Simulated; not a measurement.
Antifluorite Na2Se, treated with B3LYP (VWN-RPA form) (plane waves, PAW).

Numerical settings: plane-wave cutoff 460 eV, 6×6×6 k mesh, Fermi–Dirac smearing 0.01 eV, scalar-relativistic PAW data made under PBE.

Cell (measured lattice):

```xyz
3
Lattice="0.0000 3.4116 3.4116 3.4116 0.0000 3.4116 3.4116 3.4116 0.0000" Properties=species:S:1:pos:R:3 pbc="T T T"
Na     1.7058     1.7058     1.7058
Na     5.1174     5.1174     5.1174
Se     0.0000     0.0000     0.0000
```

Problem. Estimate the band gap that the calculation returns.

Solution. 
* **band gap**: 3.35 eV (on the SCF k mesh) (direct)

Note: cell and atoms aren't relaxed at this level (pressure 0.3 GPa).

Spin–orbit coupling is not included.

Static lattice: no zero-point or thermal effects.

Computing time: roughly 50 core-seconds.
